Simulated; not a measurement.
Born–Oppenheimer molecular dynamics of ClH4NSi (7 atoms, charge 0, multiplicity 1). It starts at the highest image of a converged band. Of that band: Neighbouring images differ by up to 1.5 eV, so the band resolves the path poorly. A vibrational analysis at the climbing image gives one clearly imaginary mode, 724i cm⁻¹: a first-order saddle point.

All numbers below come from RKS PBE0-D4/def2-SVP.

```
ensemble                      : NVE (velocity Verlet)
time step                     : 0.5 fs
steps asked                   : 200
starting velocities drawn for : 100 K
seed                          : 8802
```

First frame:

```xyz
7
Properties=species:S:1:pos:R:3
Si 0.219 0.064 -0.530
Cl 1.196 -0.091 1.966
H 1.556 0.081 0.439
N -0.806 1.411 -0.707
H -1.808 1.393 -0.553
H -0.449 2.351 -0.833
H -0.739 -1.080 -0.369
```

What does the run give?

The run went to its last step.

```
steps done                                               : 200
time covered                                             : 100 fs
mean temperature over the second half                    : 301 K
spread of the potential energy over the second half      : 2.0 meV per atom
mean potential energy of the second half above the start : -18.6 meV per atom
```

The conserved energy stayed within 0.044 meV per atom of its start (net change 0.0019 meV per atom), so the integration is sound. The kinetic energy rose, since the run started high on the potential surface and went downhill. It ends in pieces (ClH + H3NSi), so much of that is their flight and rotation, not heat. A run of 0.1 ps of so small a system gives no equilibrium averages. The orbitals stay closed-shell, which can raise the energy where a bond breaks towards radicals; this wasn't checked here.

What happens to the structure?

Between its relaxed ends the band would form Cl2–H3 and break Si1–Cl2, Si1–H3. These pairs go: Cl2–H3 1.58 → 1.26 Å, Si1–Cl2 2.68 → 3.61 Å, Si1–H3 1.65 → 3.09 Å. In the last frame they stand as after the step (other bonds may differ from the relaxed reactants and products). It ends as ClH + H3NSi. Pairs count as bonded within 1.25 times the sum of covalent radii (0.12 Å more for H–H). The details hang on the random start.

How do temperature and energy run in time?


```
time (fs)  T (K)  potential energy less start (eV)  conserved less start (meV/atom)
        0    100                             0.000                             0.00
        3     70                             0.020                             0.02
        6     31                             0.045                             0.03
        9     30                             0.045                             0.01
       12     52                             0.031                             0.02
       15     87                             0.009                             0.01
       18     92                             0.005                             0.00
       21     76                             0.016                             0.03
       24    100                             0.000                             0.01
       27    112                            -0.008                             0.01
       30    151                            -0.033                             0.02
       33    220                            -0.078                             0.00
       36    206                            -0.069                             0.01
       39    214                            -0.074                             0.01
       42    226                            -0.082                             0.01
       45    228                            -0.082                             0.02
       48    285                            -0.120                            -0.01
       51    280                            -0.116                             0.03
       54    317                            -0.140                            -0.02
       57    271                            -0.110                             0.03
       60    274                            -0.112                             0.01
       63    285                            -0.119                             0.02
       66    331                            -0.149                            -0.02
       69    308                            -0.134                             0.03
       72    331                            -0.149                            -0.01
       75    302                            -0.130                             0.02
       78    303                            -0.131                            -0.01
       81    289                            -0.122                             0.03
       84    337                            -0.153                            -0.02
       87    309                            -0.135                             0.04
       90    330                            -0.149                            -0.03
       93    267                            -0.107                             0.04
       96    301                            -0.130                            -0.02
       99    279                            -0.116                             0.03
```

Time of the run: 5.5 min on 1 thread of Arm Neoverse V2, on a shared host, peak memory 0.12 GiB.
